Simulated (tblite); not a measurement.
Run record: tight-binding relaxation, `SC1=CC=[C]S1` [radical].

Computed with GFN2-xTB geometry optimisation, gas phase (tblite 0.8.0). Start geometry: from a force field or distance geometry. The input is one job of a driver script: a line of settings, then coordinates in Å.

Command:
```bash
OMP_NUM_THREADS=1 python probes_run.py task.json out
```

Input:
```
{"job": {"kind": "relax", "xc": "GFN2-xTB", "basis": "xTB"}, "charge": 0, "multiplicity": 2}
S      2.380800     0.034900    -0.421200
C      0.647700     0.321900    -0.029200
C     -0.345700    -0.518500    -0.489300
C     -1.586000    -0.089500    -0.059600
C     -1.466700     1.029500     0.744200
S     -0.014500     1.585400     0.957400
H      3.136800    -0.387700     0.681900
H     -0.216400    -1.387800    -1.127700
H     -2.522500    -0.582200    -0.281700
```

Output:
```
step      E/eV     max force
  0    -447.03942    4.562
  1    -447.36079    1.115
  2    -447.40602    0.977
  3    -447.47662    0.655
  4    -447.51941    0.595
  5    -447.53947    0.369
  6    -447.55449    0.325
  7    -447.56535    0.325
  8    -447.57426    0.266
  9    -447.57826    0.171
... (31 lines left out)
 41    -447.60948    0.116
 42    -447.61070    0.236
 43    -447.61192    0.054
 44    -447.61227    0.049
 45    -447.61266    0.046
 46    -447.61274    0.029
 47    -447.61286    0.030
 48    -447.61294    0.027
 49    -447.61302    0.016
 50    -447.61305    0.007
```

«max force» is the largest atomic force in eV/Å.

**Question.** From which step on does the largest force stay under 0.1 eV/Å, and how much energy is left to gain from there?

**Answer.** From step 43 (0.054 eV/Å), 1.1 meV above the end.

In short: energy lowered by 13.2 kcal/mol over 50 steps; largest atomic force 0.007 eV/Å at the end.

On Arm Neoverse V1, one thread, no GPU, shared host with 32 logical CPUs at a one-minute load of 6.9, this took 0.25 s wall.
Labels such as C1 count atoms from 1, the log's own numbers from 0.
